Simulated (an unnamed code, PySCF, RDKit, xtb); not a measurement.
**Which structure has the formula C3H6S?**

Given the formula C3H6S and nothing else, which arrangement of the atoms is the most stable in the gas at 298.15 K, and what are its properties?

The funnel: GFN2-xTB relaxations, single points with a density functional, relaxations at r2SCAN-D4/def2-SVP, harmonic vibrations, and a last energy at a higher level. All values are calculated.

4 further runs of the same task are left out: 4 set aside as unsound or not needed.

## (1) Drawing up candidates

A program enumerates the bonding patterns with one Lewis structure each (two rings at most, one unusual centre or charged pair), with their diastereomers. O–O, O–halogen and N–halogen bonds and N–N–N chains are not drawn. That gives 38 candidates, of which 1 could not be built in three dimensions.

c003 C=[SH]#CC; c082 C#[SH]=CC; c103 CC1=[SH]C1; c121 [CH]CCS (triplet); c136 C=CCS; c162 C#[SH]1CC1; c190 C#S(=C)C; c223 C/C=C/S; c252 C1CSC1; c253 [CH]C(C)S; c269 CCC#[SH]; c321 C[S@@]1=CC1; c355 C=S=CC; c371 C[C]CS; c381 [CH]C(C)S (triplet); c389 C=[S@@H]1=CC1; c410 C[SH]1C=C1; c474 C[C]CS (triplet); c503 C[C@@H]1CS1; c506 C=S(=C)=C; c522 [CH]CSC (triplet); c562 C[C@@H]1C=[SH]1; c564 C1[C@H]2C[S@@H]12; c565 CCC=S; c587 C=C=[SH]C; c723 SC1CC1; c732 C=C[SH]=C; c746 C=C(C)S; c759 [CH]CCS; c775 C/C=C\S; c823 CC#SC; c827 C#SCC; c881 CC(C)=S; c892 C=S1CC1; c923 [CH]CSC; c975 C=CSC; c991 C1=[SH]CC1.

Candidates are built by distance geometry, with a force field where one applies, in up to four conformers (letters a to d). 1 start with atoms placed at random is added, to find patterns that the rules miss.

Q: Predict the outcome of this search (final energies at CCSD(T)/def2-SVP + MP2/def2-TZVPP - MP2/def2-SVP).

| quantity | value |
| --- | --- |
| lowest structure found | CC(C)=S, singlet, C2v |
| next finalist | C=C(C)S, singlet, 2.3 kcal/mol higher in G |
| share at equilibrium, among the finalists | 97.4 % |
| harmonic wavenumbers, lowest and highest (r2SCAN-D4/def2-SVP) | 55 and 3176 cm⁻¹ |
| rotational constants, same geometry | 0.292, 0.1629, 0.1088 cm⁻¹ |
| dipole moment (PBE0/def2-TZVPD) | 2.98 D |
| HOMO energy (PBE0/def2-TZVPD) | -6.32 eV |
| LUMO energy (PBE0/def2-TZVPD) | -1.98 eV |
| HOMO–LUMO gap (PBE0/def2-TZVPD) | 4.34 eV |
| lowest excitation (TD-B3LYP/def2-SVPD) | 2.51 eV (f = 0.000) |
| strongest of the states computed, same level | 5.72 eV (f = 0.253) |
| lowest triplet excitation, same level, Tamm-Dancoff | 2.06 eV |
| vertical ionisation energy | 8.45 eV |
| vertical electron affinity | 0.16 eV |
| vertical triplet less singlet | +2.02 eV |

The lowest structure found is `CC(C)=S`. The margin, 2.3 kcal/mol, is modest. r2SCAN-D4/def2-SVP, r2SCAN-D4/def2-SVP, relaxed, HF/def2-SVP and MP2/def2-SVP already put its bonding pattern lowest among the structures in one piece; GFN2-xTB favours the singlet C[C@@H]1CS1; HF/STO-3G favours the singlet C1CSC1 (c252a, not a finalist). 2 minima inside the window were never screened. The search is not exhaustive (a finite list of starts, one conformer a finalist), so a lower isomer can't be ruled out. Patterns outside the rules of the enumeration were met only by chance.

One program was a development build of the unnamed code.
